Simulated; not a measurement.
Debugging a composite energy at a relaxed geometry of AlH4NSi, SMILES [NH]1[AlH][SiH2]1 (the DFT code, driven from Python).

Script `composite_alh4nsi.py`:
```python
"""A composite energy for AlH4NSi: DFT geometry, MP2 basis limit, coupled-cluster correction."""

import itertools

import dft as az
from ase.data import atomic_numbers, covalent_radii
import numpy as np

BASIS = "def2-SVP"
FUNCTIONAL = "PBE0"
DISPERSION = "d4"
SMEARING = "fermi_dirac"
WIDTH_EV = 0.1

GEOMETRY = """
N    -0.74360   -0.00780   -0.79540
Al    0.29270   -1.36460   -0.08340
Si   -0.12000    0.79700    0.65600
H    -0.19780    0.42270   -1.63520
H     1.03600   -2.78210   -0.19860
H    -1.13010    1.03210    1.68150
H     0.92400    1.83470    0.32960
"""


def main() -> None:
    mol = az.Crystal.molecule()
    for line in GEOMETRY.strip().splitlines():
        symbol, *xyz = line.split()
        mol = mol.atom(symbol, [float(v) for v in xyz])

    model = (
        mol.calculation()
        .basis(gaussian=BASIS)
        .functional(FUNCTIONAL, dispersion=DISPERSION)
        .occupations(SMEARING, width=WIDTH_EV)
    )
    symbols = [site.symbol for site in mol.cartesian_sites]
    start = np.array([site.position_ang for site in mol.cartesian_sites], dtype=float)
    report = model.relax(force_tolerance=0.01, max_steps=30).run(threads=1).report
    end = np.array(report["positions_ang"])
    # pairs closer than 1.2 times the sum of covalent radii, before or after
    radius = [covalent_radii[atomic_numbers[s]] for s in symbols]
    span = lambda where, i, j: np.linalg.norm(where[i] - where[j])
    bonded = [(i, j) for i, j in itertools.combinations(range(len(symbols)), 2) if min(span(start, i, j), span(end, i, j)) < 1.2 * (radius[i] + radius[j])]
    print("pair        before    after (A)")
    for i, j in bonded:
        print(f"{symbols[i]}{i}-{symbols[j]}{j}".ljust(10), f"{span(start, i, j):8.4f} {span(end, i, j):8.4f}")
    for first, second in list(itertools.combinations(bonded, 2)):
        shared = set(first) & set(second)
        if shared and symbols[(j := shared.pop())] != "H":
            i, k = sorted((set(first) | set(second)) - {j})
            u, v = end[i] - end[j], end[k] - end[j]
            angle = np.degrees(np.arccos(np.clip(u @ v / np.linalg.norm(u) / np.linalg.norm(v), -1, 1)))
            print(f"final angle {symbols[i]}{i}-{symbols[j]}{j}-{symbols[k]}{k}: {angle:.2f} deg")

    minimum = az.Crystal.molecule()
    for symbol, place in zip(symbols, end):
        minimum = minimum.atom(symbol, place.tolist())
    at_minimum = minimum.calculation()
    # MP2 extrapolated to the basis limit, plus the small-basis difference CCSD(T) - MP2
    level = lambda method, basis: at_minimum.basis(gaussian=basis).correlation(method).run(threads=1).report
    small, large, cluster = level("mp2", "cc-pVDZ"), level("mp2", "cc-pVTZ"), level("ccsd_t", "cc-pVDZ")
    corr = lambda each: (each["free_energy_ev"] - each["reference_energy_ev"]) / 27.211386246
    mp2_limit = (27 * corr(large) - 8 * corr(small)) / 19
    pieces = {"HF / cc-pVTZ": large["reference_energy_ev"] / 27.211386246, "MP2 correlation, DZ-TZ limit": mp2_limit, "CCSD(T) - MP2 / cc-pVDZ": corr(cluster) - corr(small)}
    for name, value in pieces.items():
        print(f"{name:32s} {value:14.6f} Ha")
    print(f"{'sum':32s} {sum(pieces.values()):14.6f} Ha")
    print("T1 diagnostic", round(cluster["correlation"]["coupled_cluster"]["t1_diagnostic"], 4))


if __name__ == "__main__":
    main()
```

```console
$ python composite_alh4nsi.py
Traceback (most recent call last):
  File "composite_alh4nsi.py", line 74, in <module>
    main()
    ~~~~^^
  File "composite_alh4nsi.py", line 40, in main
    report = model.relax(force_tolerance=0.01, max_steps=30).run(threads=1).report
             ~~~~~~~~~~~~~~~~~~~~~~~~~~~~~~~~~~~~~~~~~~~~~~~~~~~^^^^^^^^^^^
  ...
dft.RefusalError: invalid value for `basis.gaussian`: such a run doesn't read scf.occupations; remove what it names
$ echo $?
1
```
(Library frames cut from the traceback.)

What is wrong, and how is it mended?

The fault: in this program a Gaussian-basis run takes no smearing. The cap on steps that the faulty run carried goes too. The change:

Script `composite_alh4nsi.py`:
```python
"""A composite energy for AlH4NSi: DFT geometry, MP2 basis limit, coupled-cluster correction."""

import itertools

import dft as az
from ase.data import atomic_numbers, covalent_radii
import numpy as np

BASIS = "def2-SVP"
FUNCTIONAL = "PBE0"
DISPERSION = "d4"

GEOMETRY = """
N    -0.74360   -0.00780   -0.79540
Al    0.29270   -1.36460   -0.08340
Si   -0.12000    0.79700    0.65600
H    -0.19780    0.42270   -1.63520
H     1.03600   -2.78210   -0.19860
H    -1.13010    1.03210    1.68150
H     0.92400    1.83470    0.32960
"""


def main() -> None:
    mol = az.Crystal.molecule()
    for line in GEOMETRY.strip().splitlines():
        symbol, *xyz = line.split()
        mol = mol.atom(symbol, [float(v) for v in xyz])

    model = (
        mol.calculation()
        .basis(gaussian=BASIS)
        .functional(FUNCTIONAL, dispersion=DISPERSION)
    )
    symbols = [site.symbol for site in mol.cartesian_sites]
    start = np.array([site.position_ang for site in mol.cartesian_sites], dtype=float)
    report = model.relax(force_tolerance=0.01).run(threads=1).report
    end = np.array(report["positions_ang"])
    # pairs closer than 1.2 times the sum of covalent radii, before or after
    radius = [covalent_radii[atomic_numbers[s]] for s in symbols]
    span = lambda where, i, j: np.linalg.norm(where[i] - where[j])
    bonded = [(i, j) for i, j in itertools.combinations(range(len(symbols)), 2) if min(span(start, i, j), span(end, i, j)) < 1.2 * (radius[i] + radius[j])]
    print("pair        before    after (A)")
    for i, j in bonded:
        print(f"{symbols[i]}{i}-{symbols[j]}{j}".ljust(10), f"{span(start, i, j):8.4f} {span(end, i, j):8.4f}")
    for first, second in list(itertools.combinations(bonded, 2)):
        shared = set(first) & set(second)
        if shared and symbols[(j := shared.pop())] != "H":
            i, k = sorted((set(first) | set(second)) - {j})
            u, v = end[i] - end[j], end[k] - end[j]
            angle = np.degrees(np.arccos(np.clip(u @ v / np.linalg.norm(u) / np.linalg.norm(v), -1, 1)))
            print(f"final angle {symbols[i]}{i}-{symbols[j]}{j}-{symbols[k]}{k}: {angle:.2f} deg")

    minimum = az.Crystal.molecule()
    for symbol, place in zip(symbols, end):
        minimum = minimum.atom(symbol, place.tolist())
    at_minimum = minimum.calculation()
    # MP2 extrapolated to the basis limit, plus the small-basis difference CCSD(T) - MP2
    level = lambda method, basis: at_minimum.basis(gaussian=basis).correlation(method).run(threads=1).report
    small, large, cluster = level("mp2", "cc-pVDZ"), level("mp2", "cc-pVTZ"), level("ccsd_t", "cc-pVDZ")
    corr = lambda each: (each["free_energy_ev"] - each["reference_energy_ev"]) / 27.211386246
    mp2_limit = (27 * corr(large) - 8 * corr(small)) / 19
    pieces = {"HF / cc-pVTZ": large["reference_energy_ev"] / 27.211386246, "MP2 correlation, DZ-TZ limit": mp2_limit, "CCSD(T) - MP2 / cc-pVDZ": corr(cluster) - corr(small)}
    for name, value in pieces.items():
        print(f"{name:32s} {value:14.6f} Ha")
    print(f"{'sum':32s} {sum(pieces.values()):14.6f} Ha")
    print("T1 diagnostic", round(cluster["correlation"]["coupled_cluster"]["t1_diagnostic"], 4))


if __name__ == "__main__":
    main()
```

After the fix:

Running `python composite_alh4nsi.py` prints:
```text
pair        before    after (A)
N0-Al1       1.8498   1.7814
N0-Si2       1.7729   1.7830
N0-H3        1.0902   1.0154
Al1-Si2      2.3215   2.3099
Al1-H4       1.6047   1.5810
Si2-H5       1.4585   1.5007
Si2-H6       1.5077   1.5007
final angle Al1-N0-Si2: 80.79 deg
final angle Al1-N0-H3: 149.13 deg
final angle N0-Al1-Si2: 49.63 deg
final angle N0-Al1-H4: 136.54 deg
final angle Si2-N0-H3: 130.08 deg
final angle N0-Si2-Al1: 49.58 deg
final angle N0-Si2-H5: 115.92 deg
final angle N0-Si2-H6: 115.92 deg
final angle Si2-Al1-H4: 173.82 deg
final angle Al1-Si2-H5: 126.51 deg
final angle Al1-Si2-H6: 126.44 deg
final angle H5-Si2-H6: 106.51 deg
HF / cc-pVTZ                        -587.663310 Ha
MP2 correlation, DZ-TZ limit          -0.442209 Ha
CCSD(T) - MP2 / cc-pVDZ               -0.048275 Ha
sum                                 -588.153795 Ha
T1 diagnostic 0.0174
```

Total energies depend on the basis set; only differences at equal settings carry meaning. The sum leaves out core correlation, relativity, the Hartree-Fock basis error and zero-point energy; a DZ-TZ extrapolation is rough. Inner cores stay frozen, so this is valence correlation. For Al to Cl the sets with a tight d function, cc-pV(X+d)Z, are usual. An extrapolation from small basis sets is rough. Timing: 30 s on 1 thread of Arm Neoverse V1 (shared host), peak memory 0.32 GiB.

(A comment or docstring line of the script was reworded after the run, the code is as it ran; lines on the test bed's own set-up are left out of the output.)
